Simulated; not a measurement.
Input:

Input:
```yaml
crystal:
  periodic: [false, false, false]
  atoms:
    - {symbol: O, position_ang: [-1.03161242, -0.43547658, -0.01906221]}
    - {symbol: C, position_ang: [0.00415137, 0.42058817, 0.00392352]}
    - {symbol: O, position_ang: [1.15861150, 0.10574915, 0.01788813]}
    - {symbol: H, position_ang: [-0.66969788, -1.33749408, -0.02206250]}
    - {symbol: H, position_ang: [-0.37120299, 1.45178455, 0.00791402]}
basis:
  gaussian:
    orbitals: def2-TZVP
magnetization: {spin_polarized: false}
correlation: {method: mp2, electrons: outside_noble_gas}
relax: {f_tol: 0.003, max_steps: 100}
```

Problem. Which total energy does the run end on?

Solution. -189.47012 Eh (MP2/def2-TZVP). The basis has 105 functions.
